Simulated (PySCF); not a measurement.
Constitutional and geometric isomers with formula C4H6. Gas-phase values, no solvent. One relaxed conformer stands for each flexible species; it need not be the lowest. Strings in code marks are SMILES.

The four lowest singlet excitations (Tamm–Dancoff). Method: TPSSh-D3(BJ)/def2-TZVP // B3LYP-D3(BJ)/def2-TZVP run with PySCF. Excitations are Tamm–Dancoff values on a coarser integration grid. The basis has no diffuse functions, so Rydberg states are missing or too high.

```tsv
state	energy (eV)	wavelength (nm)	oscillator strength
S1	6.85	181	0.000
S2	6.94	179	0.009
S3	7.01	177	0.001
S4	7.73	160	0.049
```

Q: Name which member gives these states.
A) `C=CC=C` (C–C–C–C torsion 180°)
B) `C=C1CC1`
C) `CC1C=C1`
D) `C#CCC`

A: D, `C#CCC`
